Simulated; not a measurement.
C4H10, charge -1, doublet, at the geometry of the source list (a state made from the parent by changing its charge; the spin is typed, not shown lowest) (a gas-phase anion, which may not be bound at this level). Base run: the program with HF/6-31G.

Here is a job for the program.
Input:
```yaml
crystal:
  periodic: [false, false, false]
  atoms:
    - {symbol: C, position_ang: [-0.03590000, 1.36340000, -0.48850000]}
    - {symbol: C, position_ang: [0.02980000, 0.12190000, 0.39650000]}
    - {symbol: C, position_ang: [1.26030000, -0.71250000, 0.05250000]}
    - {symbol: C, position_ang: [-1.23910000, -0.71120000, 0.23980000]}
    - {symbol: H, position_ang: [0.85810000, 1.97080000, -0.36510000]}
    - {symbol: H, position_ang: [-0.11450000, 1.07820000, -1.53570000]}
    - {symbol: H, position_ang: [-0.90090000, 1.97170000, -0.23340000]}
    - {symbol: H, position_ang: [0.10820000, 0.44330000, 1.44170000]}
    - {symbol: H, position_ang: [2.16890000, -0.12850000, 0.18190000]}
    - {symbol: H, position_ang: [1.21320000, -1.04820000, -0.98150000]}
    - {symbol: H, position_ang: [1.32210000, -1.58850000, 0.69450000]}
    - {symbol: H, position_ang: [-1.20550000, -1.58720000, 0.88380000]}
    - {symbol: H, position_ang: [-2.11770000, -0.12630000, 0.50310000]}
    - {symbol: H, position_ang: [-1.34700000, -1.04690000, -0.78970000]}
basis:
  gaussian:
    orbitals: 6-31G
hamiltonian:
  xc: hf
total_charge: -1
magnetization: {spin_polarized: true, initial_magnetization: 1}
```

The bond that is stretched is that between atoms 11 and 3. A test that says stable can miss a lower solution.

Each row names what was changed in the base input (with any setting that the change needs).

```
change                                                           ΔE vs base (mEh)  <S^2>       stability test says
---------------------------------------------------------------  ----------------  -----  ------------------------
base                                                                        0.000  0.753                   minimum
spin_polarized = on; lower_state_search = off                               0.000  0.753  undecided (no full test)
spin_polarized = on; lower_state_search = standard                          0.000  0.753                   minimum
bond × 1.25                                                                 6.667  0.756                   minimum
spin_polarized = on; lower_state_search = off; bond × 1.25                  6.667  0.756  undecided (no full test)
spin_polarized = on; lower_state_search = standard; bond × 1.25             6.667  0.756                   minimum
bond × 1.5                                                                 -6.088  0.760                   minimum
spin_polarized = on; lower_state_search = off; bond × 1.5                  -6.088  0.760  undecided (no full test)
spin_polarized = on; lower_state_search = standard; bond × 1.5             -6.088  0.760                   minimum
bond × 1.8                                                                -13.852  0.767                   minimum
spin_polarized = on; lower_state_search = off; bond × 1.8                 -13.852  0.767  undecided (no full test)
spin_polarized = on; lower_state_search = standard; bond × 1.8            -13.852  0.767                   minimum
bond × 2.2                                                                -12.516  0.775                   minimum
spin_polarized = on; lower_state_search = off; bond × 2.2                 -12.516  0.775  undecided (no full test)
spin_polarized = on; lower_state_search = standard; bond × 2.2            -12.516  0.775                   minimum
bond × 3.0                                                                 -1.926  0.765                   minimum
spin_polarized = on; lower_state_search = off; bond × 3.0                  -1.926  0.765  undecided (no full test)
spin_polarized = on; lower_state_search = standard; bond × 3.0             -1.926  0.765                   minimum
```

A gas-phase anion may not be bound at this level; its values then depend on the basis.

On stretching, the SCF can end on different states; <S^2> shows the spin contamination of each.
